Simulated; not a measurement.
Input (PBE0/def2-TZVP):

Input:
```yaml
crystal:
  periodic: [false, false, false]
  atoms:
    - {symbol: C, position_ang: [0.01102909, 0.00659034, 0.69372728]}
    - {symbol: C, position_ang: [-0.01102909, -0.00659034, -0.69372728]}
    - {symbol: H, position_ang: [-0.20866404, 0.91610177, 1.25199051]}
    - {symbol: H, position_ang: [0.24863065, -0.89222006, 1.26189918]}
    - {symbol: H, position_ang: [0.21203297, 0.89129169, -1.26921414]}
    - {symbol: H, position_ang: [-0.25199958, -0.91517340, -1.24467556]}
basis:
  gaussian:
    orbitals: def2-TZVP
hamiltonian:
  xc: {name: PBE0}
total_charge: 1
magnetization: {spin_polarized: true, initial_magnetization: 1}
```

Output:

```
Functional definition: PBE0
integrals: 0.01 GiB planned
536 factors; their error is unknown
mean field: 0.22 GiB planned
mean field evaluation 1: about -2120.7026 eV, gradient 3.4e1 eV
mean field evaluation 2: about -2122.2873 eV, gradient 2.8e1 eV
mean field evaluation 4: about -2126.1713 eV, gradient 3.1e-1 eV
mean field evaluation 8: about -2126.1562 eV, gradient 2.9e-1 eV
mean field evaluation 16: about -2126.1565 eV, gradient 1.4e-5 eV
mean field -2126.15647774 eV, -78.1348093964 hartree, gradient 1.2e-5 eV, S^2 0.755491; 0 other end points of the search recorded, 0 dependent functions left out
reference -2126.15650044 eV, -78.1348102307 hartree; 8, 7 occupied and 78, 79 virtual orbitals, 536 factors
Total energy: -2126.15650044 eV, -78.1348102307 hartree
```
